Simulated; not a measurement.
## Relaxing Ta₃Zn

Theory: DFT PBE, scalar-relativistic, plane waves, PAW. Cutoff 420 eV, Γ-centred k mesh, Gaussian smearing, no spin polarisation in the final step.

This is the end of a relaxation of cell and atoms.

```
CELL_PARAMETERS angstrom
0.00000 3.26443 3.26443
3.26443 0.00000 3.26443
3.26443 3.26443 0.00000
ATOMIC_POSITIONS crystal
Ta 0.50000 0.50000 0.50000
Ta 0.25000 0.25000 0.25000
Ta 0.75000 0.75000 0.75000
Zn 0.00000 0.00000 0.00000
```

The zero of energy is the elements' standard structures at the same level; no fitted shifts are applied.

Task: What space group does it have?

Result: Fm-3m (No. 225). Conventional cell: a = 6.529 Å. Ta on Wyckoff site b (1 atom of the primitive cell) has 8 Ta at 2.83 Å and 6 Zn at 3.26 Å; Ta on Wyckoff site c (2 atoms of the primitive cell) is coordinated by 4 Ta at 2.83 Å, 4 Zn at 2.83 Å and 6 Ta at 3.26 Å; Zn has 8 Ta at 2.83 Å and 6 Ta at 3.26 Å.

Task: What is its formation energy per atom?

Result: 0.15 eV/atom.

Task: Is it a metal?

Result: Yes, bands cross the Fermi level on the 12×12×12 mesh.

The final run used a 12×12×12 mesh on its 4-atom cell and 0.10 eV smearing. For metals, differences of a few meV/atom aren't resolved. Spin–orbit coupling is left out. The cell came from a trial start, so Ta₃Zn may not exist in this structure.

Cost: 5 runs of about 11 core-minutes in all, on Arm Neoverse V2 (shared hosts).